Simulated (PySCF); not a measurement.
Compound: nitrosyl chloride, ClNO.
Bonds: O1–N2 (double), N2–Cl3.

Method: PBE0-D3(BJ)/def2-SVP geometry optimisation, gas phase in PySCF; density fitting, grid level 1; the optimiser is geomeTRIC in internal coordinates, started from a GFN2-xTB structure with every atom displaced at random (about 0.01 Å).

Step 0: E = -16042.3404 eV
```
atom  x, y, z in Å  |  force x, y, z in eV/Å
O1     -1.1025   -0.3259    0.0009    0.506   0.716  -0.017
N2     -0.2697    0.4795   -0.0143   -2.142  -0.170   0.009
Cl3     1.3782   -0.1885   -0.0058    1.636  -0.546   0.007
```

Step 1: E = -16042.4300 eV
```
atom  x, y, z in Å  |  force x, y, z in eV/Å
O1     -1.1287   -0.3174    0.0008    0.895   0.619  -0.015
N2     -0.2915    0.4734   -0.0141   -1.721  -0.192   0.009
Cl3     1.4262   -0.1908   -0.0058    0.825  -0.427   0.007
```

Q: Estimate the geometry and energy of step 2. (The exact step hangs on the optimiser's Hessian estimate; all steps are aligned on step 1, rigid shifts and turns removed.)

A: E = -16042.4940 eV, largest force 0.208 eV/Å
```
atom  x, y, z in Å  |  force x, y, z in eV/Å
O1     -1.1283   -0.3176    0.0008   -0.208   0.000  -0.002
N2     -0.3389    0.4920   -0.0144    0.022  -0.019   0.002
Cl3     1.4732   -0.2093   -0.0056    0.185   0.019   0.000
```

The energy changes by -0.0640 eV. The first-order estimate −F·Δx gives -0.1251 eV and the mean of the old and new forces, exact on a quadratic surface, -0.0660 eV. The step makes an angle of 39° with the force vector and moves no atom by more than 0.051 Å.

The cost below is that of the whole optimisation. On one thread, Arm Neoverse V2 (aarch64), shared host, this took 2.3 s and 0.26 GiB of memory at its peak.
